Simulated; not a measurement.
Reading a saddle point

A first-order saddle point of SiNH$_{4}$Cl, closed shell, PBE0-D4/def2-TZVP, with one imaginary mode of 1552i cm⁻¹:

```xyz
7
angstrom
Si -0.3986 -0.5370 -0.7405
Cl 1.0820 -1.9762 -1.0394
H -0.5758 1.0775 -0.5818
N 0.1948 0.7214 0.4854
H -1.3919 -1.2200 0.1411
H 1.0360 1.2287 0.2424
H 0.0532 0.7055 1.4928
```

Basis: def2-TZVPP and def2-QZVPP; cores frozen in the correlated methods. Extrapolation: Hartree–Fock as exp(−7.88 √X), correlation as X^−2.97.

**Question.** Which contacts change along the imaginary mode, and what lies on either side? (Judge from chemistry; the calculation decides.)

**Answer.** By the calculation: The step is SiHCl ([SiH][Cl]) + NH₃ → SiNH₄Cl ([NH2][SiH2][Cl]), with the molecules in contact on both sides. Shortening one way: Si1–H3, Si1–N4; lengthening the same way: H3–N4.
```json
{"pair": "Si1–H3", "one side (Å)": "2.59", "saddle (Å)": "1.63", "other side (Å)": "1.48"}
{"pair": "Si1–N4", "one side (Å)": "2.03", "saddle (Å)": "1.85", "other side (Å)": "1.70"}
{"pair": "H3–N4", "one side (Å)": "1.02", "saddle (Å)": "1.36", "other side (Å)": "2.58"}
```

**Question.** Which side is lower, and how far does the saddle lie above each? (An estimate is asked for; the value comes from the calculation.)

**Answer.** Computed: The side with Si1–H3, Si1–N4 short is lower by 1.538 eV; the saddle lies 3.273 eV above it and 1.735 eV above the other (CCSD(T) at an estimated basis limit (MP2 extrapolated from triple and quadruple zeta, plus CCSD(T) − MP2 in triple zeta); electronic energies).

No T1 diagnostic of these runs exceeds 0.013. The restricted Hartree–Fock reference is unstable towards an unrestricted one at one or more of these structures.

Losses and insertions of silylenes and their heavier kin drive the gas-phase chemistry of silicon and germanium vapour deposition.

Labels in which every atom is bracketed show which atoms are joined, not bond orders.

For scale, one of the runs: CCSD(T)/def2-TZVPP, 171 basis functions (an equivalent command: `dft run in.yaml --threads 2`). The run took 23 s on 2 CPU threads (shared host), with 1.4 GiB of host memory at its peak.
